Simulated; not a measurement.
**[NO2]+ (SMILES O=[N+]=O): CAM-B3LYP/STO-3G**

What is the energy change on altering one bond length of [NO2]+ at CAM-B3LYP/STO-3G? 

The results are computed with an electronic-structure code.

## 1. The structure to begin with

[NO2]+: 3 atoms, total charge +1, spin state singlet. SMILES: `O=[N+]=O`. Geometry: relaxed at PBE0-D4/def2-TZVP.

Bond lengths: O1–N2 1.110 Å, N2–O3 1.110 Å. Angles: O1–N2–O3 180.0°.

## 2. The energy at CAM-B3LYP/STO-3G

Contents of in.yaml:

```yaml
crystal:
  periodic: [false, false, false]
  atoms:
    - {symbol: O, position_ang: [-0.572980, 0.927020, -0.209580]}
    - {symbol: "N", position_ang: [-0.000010, -0.000010, -0.000000]}
    - {symbol: O, position_ang: [0.572990, -0.927010, 0.209580]}
basis:
  gaussian:
    orbitals: STO-3G
total_charge: 1
hamiltonian:
  xc: {name: CAM-B3LYP}
accuracy: high
```

Launch:

```sh
dft run in.yaml --threads 1 --pin off --max-ram 3480MiB --events-out events.jsonl --progress --plain --runs-dir runs
```

Log:

```text
Warning: RAYON_NUM_THREADS=1 ignored (pool sized by the plan → 1); use --threads N
Functional definition: CAM-B3LYP
  name "CAM-B3LYP"
  parameter alpha = 0.19
  parameter beta = 0.46
  parameter omega = 0.33/bohr
  parameter ac = 0.81
  exchange = (1 - alpha - beta)*b88_x + beta*b88_x_sr(omega) + alpha*exact_x + beta*exact_x_lr(omega)
  correlation = (1 - ac)*vwn5_c + ac*lyp_c
251 factors; integrals over basis functions are off by at most 3.2e-8 eV
116 factors; integrals over basis functions are off by at most 6.6e-10 eV
mean field evaluation 1: about -5487.9450 eV, gradient 3.6e1 eV
mean field evaluation 2: about -5487.6538 eV, gradient 3.9e1 eV
mean field evaluation 4: about -5491.0405 eV, gradient 9.3e-2 eV
mean field evaluation 8: about -5491.0191 eV, gradient 3.8e-3 eV
mean field evaluation 16: about -5491.0191 eV, gradient 3.6e-8 eV
mean field -5491.01905232 eV, -201.7912282264 hartree, gradient 3.6e-8 eV, S^2 0.000000; 0 other end points of the search recorded, 0 dependent functions left out
reference -5491.01905956 eV, -201.7912284925 hartree; 11, 11 occupied and 4, 4 virtual orbitals, 251 factors
Total energy: -5491.01905956 eV, -201.7912284925 hartree
```

It took 0.81 s on 1 thread of Intel Xeon Platinum 8488C (Sapphire Rapids), shared host.

## 3. The distorted shape

Contents of in.yaml:

```yaml
basis:
  gaussian: {orbitals: STO-3G}
crystal:
  periodic: [false, false, false]
  atoms:
    - {symbol: O, position_ang: [-0.716212, 1.158761, -0.261971]}
    - {symbol: N, position_ang: [-0.000010, -0.000010, -0.000000]}
    - {symbol: O, position_ang: [0.572990, -0.927010, 0.209580]}
total_charge: 1
hamiltonian: {xc: {name: CAM-B3LYP}}
accuracy: high
```

Launch:

```sh
dft run in.yaml --threads 1 --pin off --max-ram 3480MiB --events-out events.jsonl --progress --plain --runs-dir runs
```

Log (excerpt; [...] marks lines left out):

```text
Warning: RAYON_NUM_THREADS=1 ignored (pool sized by the plan → 1); use --threads N
[... 8 set-up lines as earlier in the session ...]
249 factors; integrals over basis functions are off by at most 2.5e-8 eV
121 factors; integrals over basis functions are off by at most 4.6e-10 eV
mean field evaluation 1: about -5486.7402 eV, gradient 4.1e1 eV
mean field evaluation 2: about -5433.3063 eV, gradient 1.5e2 eV
mean field evaluation 4: about -5491.4307 eV, gradient 1.2e0 eV
mean field evaluation 8: about -5491.3970 eV, gradient 1.5e-1 eV
mean field evaluation 16: about -5491.3971 eV, gradient 3.2e-6 eV
mean field -5491.39708122 eV, -201.8051205321 hartree, gradient 2.5e-8 eV, S^2 0.000000; 0 other end points of the search recorded, 0 dependent functions left out
reference -5491.39708862 eV, -201.8051208041 hartree; 11, 11 occupied and 4, 4 virtual orbitals, 249 factors
Total energy: -5491.39708862 eV, -201.8051208041 hartree
```

Run time: 0.97 s. Hardware: 1 thread of Intel Xeon Platinum 8488C (Sapphire Rapids), shared host.

## 4. Outcome

At CAM-B3LYP/STO-3G:

| quantity | value |
| --- | --- |
| first shape: total energy | -201.79123 Eh |
| distorted shape: total energy | -201.80512 Eh |
| energy change with the O1–N2 bond stretched from 1.110 to 1.387 Å | -0.378 eV |

**Reading.** With the O1–N2 bond stretched from 1.110 to 1.387 Å the energy falls by 0.38 eV (36.5 kJ/mol). The first shape isn't relaxed at this level, so the change isn't measured from a minimum. The minimal basis adds a large error of its own.
